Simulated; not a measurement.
input.yaml

```yaml
crystal:
  periodic: [false, false, false]
  atoms:
    - { symbol: Al, position_ang: [0.0, 0.0, 0.0] }
    - { symbol: C, position_ang: [1.4047, 0.0, 1.654] }
    - { symbol: H, position_ang: [0.4051, -0.3092, 2.0245] }
    - { symbol: H, position_ang: [2.1723, -0.7111, 2.0245] }
    - { symbol: C, position_ang: [1.7225, 1.3971, 2.1614] }
    - { symbol: H, position_ang: [2.3207, 1.3257, 3.0936] }
    - { symbol: H, position_ang: [2.3023, 1.9479, 1.3916] }
    - { symbol: H, position_ang: [0.7767, 1.9396, 2.3699] }
    - { symbol: H, position_ang: [1.7519, 0.0, 0.1685] }
    - { symbol: H, position_ang: [-1.351, 0.0, -0.78] }
basis:
  gaussian: { orbitals: def2-TZVP }
hamiltonian:
  xc: hf
relax:
  f_tol: 0.15
  max_steps: 25
  restrain:
    - { distance: [1, 8], at: 1.11, k: 30.0 }
    - { distance: [0, 1], at: 3.17, k: 30.0 }
    - { distance: [0, 8], at: 2.76, k: 30.0 }
```

Launched with:

```bash
$ dft run input.yaml --threads 4 --pin off --max-ram 5120MiB --backend cpu --events-out ev --progress --plain --runs-dir out
```

Hardware: 4 threads of Arm Neoverse V2, with other jobs on the host.

Problem. Roughly how long does this run take, and how much memory?

Solution. 9.9 s, with a peak of 0.32 GiB, for 15 ionic steps.
